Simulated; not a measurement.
A nudged elastic band was laid between two geometries of C2H4O3S (10 atoms, charge 0, multiplicity 1).

Level of theory: RKS PBE-D4/def2-SVP.

| Quantity | Value |
| --- | --- |
| movable images | 7 |
| climbing image | yes |
| spring | 5.0 eV/Å² |
| optimiser | quadratic models (default) |
| start path | through a guess of the saddle point |
| force threshold | 0.05 eV/Å |
| iteration limit | 60 |
| end points | relaxed |

Initial state:

```xyz
10
Properties=species:S:1:pos:R:3
O 0.083 -1.164 2.469
C 0.068 -0.673 1.364
O 1.110 0.072 0.859
S -1.294 -0.804 0.232
C -0.605 0.087 -1.276
O -0.346 1.430 -1.105
H 1.792 0.072 1.566
H -1.417 -0.036 -2.021
H 0.277 -0.513 -1.594
H 0.415 1.477 -0.490
```

Final state:

```xyz
10
Properties=species:S:1:pos:R:3
O 1.254 0.387 0.630
C 0.415 -0.388 1.075
O 0.520 -0.990 2.275
S -1.091 -0.855 0.264
C -0.714 0.081 -1.338
O -0.513 1.429 -1.178
H 1.352 -0.648 2.672
H -1.617 -0.099 -1.955
H 0.152 -0.464 -1.777
H 0.326 1.496 -0.665
```

Q: What changes between the two ends?

A: No bond is made or broken. The dihedral O3–C2–S4–C5 goes from 4 to -176°.

Q: Give the energies along the band, and the barrier.

A: The forces met the threshold. The highest image is number 3 of 0 to 8, 9.9 kcal/mol above the first end and 13.6 kcal/mol above the last; the last end lies 3.6 kcal/mol below the first. A vibrational analysis at the climbing image gives one clearly imaginary mode, 106i cm⁻¹: a first-order saddle point.

| image | path coordinate (Å) | energy (kcal/mol) | dihedral O3–C2–S4–C5 (°) |
| --- | --- | --- | --- |
| 0 | 0.00 | 0.0 | 4 |
| 1 | 0.76 | 2.2 | 34 |
| 2 | 1.52 | 7.1 | 64 |
| 3 | 2.28 | 9.9 | 92 |
| 4 | 2.91 | 8.0 | 116 |
| 5 | 3.55 | 4.1 | 139 |
| 6 | 4.19 | 0.6 | 159 |
| 7 | 4.82 | -2.0 | 174 |
| 8 | 5.46 | -3.6 | -176 |

Q: What is the geometry of the highest image?

A: 
```xyz
10
Properties=species:S:1:pos:R:3
O 0.783 -1.738 1.199
C 0.212 -0.673 1.208
O 0.714 0.452 1.779
S -1.401 -0.322 0.430
C -0.674 0.054 -1.254
O -0.190 1.344 -1.406
H 1.569 0.182 2.190
H -1.525 -0.080 -1.950
H 0.075 -0.749 -1.445
H 0.519 1.480 -0.748
```

Q: What are the harmonic wavenumbers there?

A: 106i, 79, 183, 316, 369, 422, 464, 602, 615, 687, 729, 905, 1078, 1113, 1159, 1251, 1278, 1346, 1419, 1797, 2945, 3060, 3566, 3674 cm⁻¹.

Time of the run: 2.7 min on 2 threads of Arm Neoverse V1 (shared host), peak memory 0.14 GiB.
